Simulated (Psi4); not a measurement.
# BH3O (SMILES BO), run twice

Aim: the energy of BH3O at LCCSD/heavy-aug-cc-pVDZ.

The calculation is run with Psi4 1.11.

4 further runs of the same task are left out: 4 set aside as unsound or not needed.

## (1) The system as given

BH3O: 5 atoms, total charge 0, spin state singlet. SMILES: `BO`. Geometry: relaxed at PBE0-D4/def2-TZVP.

Bond lengths: B1–O2 1.348 Å, B1–H3 1.196 Å, B1–H4 1.202 Å, O2–H5 0.961 Å. Angles: B1–O2–H5 113.5°, O2–B1–H3 116.8°, O2–B1–H4 120.7°, H3–B1–H4 122.5°.

## (2) First attempt

Input file job.py:

```python
import psi4

psi4.set_memory(1600000000)
psi4.set_num_threads(1)
psi4.set_output_file('output.dat', False)

geom = psi4.geometry("""
0 1
B
O 1 1.347731
H 1 1.196215 2 116.80701
H 1 1.201722 3 122.5396 2 179.98489
H 2 0.960686 1 113.511 3 179.99798
""")

psi4.set_options({
    'basis': 'heavy-aug-cc-pVDZ',
    'reference': 'rhf',
    'freeze_core': True,
    'scf_type': 'pk',
    'maxiter': 2,
})

e = psi4.energy('lccsd')
print(f'total energy {e:.8f} hartree = {e * 27.211386:.5f} eV')
```

Started as:

```sh
$ python job.py
```

output.dat:

```text
Psi4 1.11 release

   => Loading Basis Set <=

    Name: HEAVY-AUG-CC-PVDZ
    Role: ORBITAL
    Keyword: BASIS

         ---------------------------------------------------------
                                   SCF
                              RHF Reference
                        1 Threads,   1525 MiB Core
         ---------------------------------------------------------

  ==> Geometry <==

    Molecular point group: c1
    Full point group: C1

    Geometry (in Angstrom), charge = 0, multiplicity = 1:

       Center              X                  Y                   Z               Mass
    ------------   -----------------  -----------------  -----------------  -----------------
         B            0.000010009394     0.028430593984    -0.737325233814    11.009305360000
         O            0.000010009394     0.028430593984     0.610405766186    15.994914619570
         H            0.000010009394     1.096089143076    -1.276802340628     1.007825032230
         H           -0.000257158127    -1.005371545632    -1.350015065647     1.007825032230
         H           -0.000021048480    -0.852502619185     0.993647548313     1.007825032230

  Running in c1 symmetry.

  Rotational constants: A =      5.75292  B =      1.02334  C =      0.86880 [cm^-1]
  Rotational constants: A = 172468.13337  B =  30678.93655  C =  26045.85407 [MHz]
  Nuclear repulsion =   30.404687369116104

  Charge       = 0
  Multiplicity = 1
  Electrons    = 16
  Nalpha       = 8
  Nbeta        = 8

  ==> Algorithm <==

  SCF Algorithm Type is PK.
  DIIS enabled.
  MOM disabled.
  Fractional occupation disabled.
  Guess Type is SAD.
  Energy threshold   = 1.00e-08
  Density threshold  = 1.00e-08
  Integral threshold = 1.00e-12

  ==> Primary Basis <==

  Basis Set: HEAVY-AUG-CC-PVDZ
    Blend: HEAVY-AUG-CC-PVDZ
    Number of shells: 27
    Number of basis functions: 61
    Number of Cartesian functions: 65
    Spherical Harmonics?: true
    Max angular momentum: 2

  ==> Integral Setup <==

  Using in-core PK algorithm.
   Calculation information:
      Number of atoms:                   5
      Number of AO shells:              27
      Number of primitives:             65
      Number of atomic orbitals:        65
      Number of basis functions:        61

      Integral cutoff                 1.00e-12
      Number of threads:                 1

  Performing in-core PK
  Using 3577772 doubles for integral storage.
  We computed 71631 shell quartets total.
  Whereas there are 71631 unique shell quartets.

  ==> DiskJK: Disk-Based J/K Matrices <==

    J tasked:                  Yes
    K tasked:                  Yes
    wK tasked:                  No
    Memory [MiB]:             1144
    Schwarz Cutoff:          1E-12

  Minimum eigenvalue in the overlap matrix is 1.5472910195E-03.
  Reciprocal condition number of the overlap matrix is 2.7188202570E-04.
    Using symmetric orthogonalization.

  ==> Pre-Iterations <==

  SCF Guess: Superposition of Atomic Densities via on-the-fly atomic UHF (no occupation information).

   -------------------------
    Irrep   Nso     Nmo
   -------------------------
     A         61      61
   -------------------------
    Total      61      61
   -------------------------

  ==> Iterations <==

                        Total Energy        Delta E     RMS |[F,P]|

   @RHF iter SAD:  -100.46371049605011   -1.00464e+02   0.00000e+00
   @RHF iter   1:  -101.27281408030851   -8.09104e-01   6.58548e-03 DIIS/ADIIS
   @RHF iter   2:  -101.31550423206974   -4.26902e-02   4.21455e-03 DIIS/ADIIS

PsiException: Could not converge SCF iterations in 2 iterations.

  Failed to converge.
```

On the terminal:

```text
Traceback (most recent call last):
  File "job.py", line 24, in <module>
    e = psi4.energy('lccsd')
psi4.driver.p4util.exceptions.SCFConvergenceError: Could not converge SCF iterations in 2 iterations.
```

Wall time 2.5 s (1 thread of Intel Xeon Platinum 8259CL at 2.50GHz (Skylake/Cascade Lake), shared host); peak memory 0.23 GiB.

## (3) What went wrong

The iterations ended before the threshold was met.

The log says `psi4.driver.p4util.exceptions.SCFConvergenceError: Could not converge SCF iterations in 2 iterations.`. What is wrong: the iteration cap is too low for convergence. To mend it: iteration cap at its default in place of 2.

## (4) Try two

Input file bh3o.py:

```python
import psi4

psi4.set_memory(1600000000)
psi4.set_num_threads(1)
psi4.set_output_file('output.dat', False)

m = psi4.geometry("""
0 1
B
O 1 1.347731
H 1 1.196215 2 116.80701
H 1 1.201722 3 122.5396 2 179.98489
H 2 0.960686 1 113.511 3 179.99798
""")

psi4.set_options({
    'basis': 'heavy-aug-cc-pVDZ',
    'reference': 'rhf',
    'freeze_core': True,
    'scf_type': 'pk',
})

E = psi4.energy('lccsd', molecule=m)
print(f'lccsd energy: {E:.10f} Eh')
for k, v in sorted(psi4.core.scalar_variables().items()):
    print(f'{k:45s} {v:18.10f}')
```

Started as:

```sh
$ python bh3o.py
```

output.dat:

```text
[...]
  Running in c1 symmetry.
[...]
  Nuclear repulsion =   30.404687369116104
[...]
  Multiplicity = 1
[...]
  Nalpha       = 8
  Nbeta        = 8
[...]
    Number of basis functions: 61
[...]
   @RHF iter   1:  -101.27281408030851   -8.09104e-01   6.58548e-03 ADIIS/DIIS
[...]
   @RHF iter  11:  -101.33950349929680   -6.53699e-13   1.89278e-09 DIIS
[...]
    Orbital Energies [Eh]
    ---------------------
    Doubly Occupied:
       1A    -20.592051     2A     -7.633363     3A     -1.382341
       4A     -0.775082     5A     -0.652263     6A     -0.577609
       7A     -0.545362     8A     -0.462766
[...]
  @RHF Final Energy:  -101.33950349929680
   => Energetics <=
    Nuclear Repulsion Energy =             30.4046873691161039
    One-Electron Energy =                -198.2467076016930037
    Two-Electron Energy =                  66.5025167332800891
    Total Energy =                       -101.3395034992967965
[...]
 Multipole Moments:
 ------------------------------------------------------------------------------------
     Multipole            Electronic (a.u.)      Nuclear  (a.u.)        Total (a.u.)
 ------------------------------------------------------------------------------------
 L = 1.  Multiply by 2.5417464519 to convert [e a0] to [Debye]
 Dipole X            :          0.0003172           -0.0002609            0.0000563
 Dipole Y            :          0.1285711           -0.7411266           -0.6125555
 Dipole Z            :          0.9126334           -0.8249597            0.0876736
 Magnitude           :                                                    0.6187980
[...]
      * SCS-MP2 total energy:                 -101.630287424536
[...]
      * MP2 total energy:                     -101.630920367388
[...]
```

The script printed:

```text
lccsd energy: -101.6598634830 Eh
CEPA(0) CORRELATION ENERGY                         -0.3203599837
CEPA(0) DOUBLES ENERGY                             -0.3203599803
CEPA(0) OPPOSITE-SPIN CORRELATION ENERGY           -0.2581034121
CEPA(0) SAME-SPIN CORRELATION ENERGY               -0.0622565681
CEPA(0) SINGLES ENERGY                              0.0000000000
CEPA(0) TOTAL ENERGY                             -101.6598634830
CURRENT CORRELATION ENERGY                         -0.3203599837
CURRENT ENERGY                                   -101.6598634830
CURRENT REFERENCE ENERGY                         -101.3395034993
DD SOLVATION ENERGY                                 0.0000000000
HF KINETIC ENERGY                                 101.2631393852
HF POTENTIAL ENERGY                              -202.6026428845
HF TOTAL ENERGY                                  -101.3395034993
HF VIRIAL RATIO                                     2.0007541156
LCCSD CORRELATION ENERGY                           -0.3203599837
LCCSD DOUBLES ENERGY                               -0.3203599803
LCCSD OPPOSITE-SPIN CORRELATION ENERGY             -0.2581034121
LCCSD SAME-SPIN CORRELATION ENERGY                 -0.0622565681
LCCSD SINGLES ENERGY                                0.0000000000
LCCSD TOTAL ENERGY                               -101.6598634830
MP2 CORRELATION ENERGY                             -0.2914168681
MP2 DOUBLES ENERGY                                 -0.2914168681
MP2 OPPOSITE-SPIN CORRELATION ENERGY               -0.2234365029
MP2 SAME-SPIN CORRELATION ENERGY                   -0.0679803652
MP2 SINGLES ENERGY                                  0.0000000000
MP2 TOTAL ENERGY                                 -101.6309203674
NUCLEAR REPULSION ENERGY                           30.4046873691
ONE-ELECTRON ENERGY                              -198.2467076017
PCM POLARIZATION ENERGY                             0.0000000000
PE ENERGY                                           0.0000000000
SCF ITERATION ENERGY                             -101.3395034993
SCF ITERATIONS                                     11.0000000000
SCF TOTAL ENERGY                                 -101.3395034993
TWO-ELECTRON ENERGY                                66.5025167333
```

Run time: 5.7 s. Hardware: 1 thread of Intel Xeon Platinum 8259CL at 2.50GHz (Skylake/Cascade Lake), shared host; peak memory 0.3 GiB.

## (5) Summary of results

Level: LCCSD/heavy-aug-cc-pVDZ.

| quantity | value |
| --- | --- |
| total energy | -101.65986 Eh |
| HOMO energy (Hartree–Fock orbitals) | -12.59 eV |
| LUMO energy (Hartree–Fock orbitals) | 1.29 eV |
| HOMO–LUMO gap (Hartree–Fock orbitals) | 13.88 eV |
| correlation energy (2 core orbitals frozen) | -320.4 mEh |
